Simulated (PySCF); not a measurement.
Gas-phase reaction: 4 CCl + 3 C2H6 → 2 t-C2H2Cl2 + 2 C3H7 (i-propyl)

Computed with PySCF (xtb for GFN2) and rigid-rotor harmonic-oscillator thermochemistry at 1 bar. † marks an energy on the PBE0/def2-TZVP geometry and frequencies; other levels use their own. MP2 freezes the core. 6-31G* has spherical d functions here. Open shells (unrestricted): CCl (multiplicity 2, electronic degeneracy 4), C3H7 (i-propyl) (multiplicity 2); the rest are closed-shell singlets. GFN2 has no spin-polarisation term. Spin-orbit splitting is ignored; it lowers the true energy and changes the entropy of CCl. B3LYP is the form with VWN-RPA correlation. MP2 isn't extrapolated to the basis-set limit; its ΔH°(298 K) is -1401.0 kJ in def2-SVP and -1383.2 kJ in def2-TZVPP. The harmonic model lacks anharmonicity and excited electronic states, which grow with temperature; levels with a mode under 35 cm⁻¹ are left out. Internal rotation in C2H6, C3H7 (i-propyl) is treated as a harmonic vibration of one conformer, which makes the entropy rough.

| level | ΔE electronic, kJ | ΔH°(298 K), kJ | ΔS°(298 K), J/K | ΔG°(1800 K), kJ |
|---|---|---|---|---|
| B3LYP/6-31G* | -1311 | -1290 | -418 | -573 |
| B3LYP/def2-TZVP† | -1272 | -1250 | -415 | -539 |
| GFN2-xTB | -1462 | -1454 | -392 | -796 |
| MP2/def2-SVP† | -1423 | -1401 | -415 | -690 |
| PBE/def2-TZVP† | -1344 | -1322 | -415 | -611 |
| PBE0/def2-QZVP† | -1364 | -1343 | -415 | -632 |
| PBE0/def2-SVP† | -1423 | -1401 | -415 | -690 |
| LDA/def2-TZVP† | -1570 | -1548 | -415 | -837 |
ΔH° is lowest at LDA/def2-TZVP† and highest at B3LYP/def2-TZVP†. No reference value is set beside these.
